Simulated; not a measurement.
Program: an electronic-structure code.

Input:

```yaml
crystal:
  periodic: [false, false, false]
  atoms:
    - { symbol: B, position_ang: [0.025629, 0.10996, 0.386911] }
    - { symbol: C, position_ang: [0.086434, 0.451934, 1.90992] }
    - { symbol: H, position_ang: [-0.830611, 0.239212, 2.469823] }
    - { symbol: H, position_ang: [0.948552, 0.031457, 2.439208] }
    - { symbol: H, position_ang: [0.218202, 1.550306, 1.945847] }
    - { symbol: H, position_ang: [1.02979, -0.062357, -0.243783] }
    - { symbol: H, position_ang: [-1.015277, 0.110132, -0.206415] }
    - { symbol: P, position_ang: [-0.236945, -3.359683, 0.608766] }
    - { symbol: H, position_ang: [-0.660614, -2.667885, -0.560774] }
    - { symbol: H, position_ang: [1.007274, -2.669446, 0.674235] }
    - { symbol: H, position_ang: [-0.890933, -2.452329, 1.490963] }
basis:
  gaussian: { orbitals: "6-31G*" }
hamiltonian:
  xc: b3lyp
  dispersion: d4
neb:
  order_check: false
  images: 7
  f_tol: 0.05
  max_iterations: 8
  initial_path: linear
  final_atoms:
    - { symbol: H, position_ang: [-0.6315045, -0.66084622, 2.69901302] }
    - { symbol: H, position_ang: [1.20193258, -3.28346952, -0.47468647] }
    - { symbol: H, position_ang: [-0.89476101, -3.17863225, -0.98855913] }
    - { symbol: P, position_ang: [0.00679673, -2.67853338, -0.01995696] }
    - { symbol: H, position_ang: [-0.75385781, -0.22627933, -0.76830359] }
    - { symbol: H, position_ang: [1.2522323, -0.32524554, -0.27775635] }
    - { symbol: H, position_ang: [-0.3657375, 0.86905572, 1.81341287] }
    - { symbol: H, position_ang: [0.7848458, 0.35816937, 3.07964207] }
    - { symbol: H, position_ang: [-0.85556678, 0.90484582, 3.52886339] }
    - { symbol: C, position_ang: [-0.2672112, 0.36666019, 2.78062567] }
    - { symbol: B, position_ang: [0.20433237, -0.86442385, -0.45759352] }
```

Command:

```bash
$ dft run input.yaml --threads 1 --pin off --max-ram 2048MiB --backend cpu --events-out ev --progress --plain --runs-dir out
```

Task: Does this input run?

Result: The program refused the input.

```
Error: 6 input errors — fix all and re-run
  1. invalid value for `neb.final_atoms`: atom 0 is H but atom 0 of crystal.atoms is B — the final endpoint must list the same atoms in the same order
  2. invalid value for `neb.final_atoms`: atom 1 is H but atom 1 of crystal.atoms is C — the final endpoint must list the same atoms in the same order
  3. invalid value for `neb.final_atoms`: atom 3 is P but atom 3 of crystal.atoms is H — the final endpoint must list the same atoms in the same order
  4. invalid value for `neb.final_atoms`: atom 7 is H but atom 7 of crystal.atoms is P — the final endpoint must list the same atoms in the same order
  5. invalid value for `neb.final_atoms`: atom 9 is C but atom 9 of crystal.atoms is H — the final endpoint must list the same atoms in the same order
  6. invalid value for `neb.final_atoms`: atom 10 is B but atom 10 of crystal.atoms is H — the final endpoint must list the same atoms in the same order
```

Time and hardware: the B3LYP-D4/6-31G* path search behind this (11 atoms in its input) lasted 0.03 s of wall time on one thread of Arm Neoverse V1. The host was shared, so the time is rough. The program was a development build.
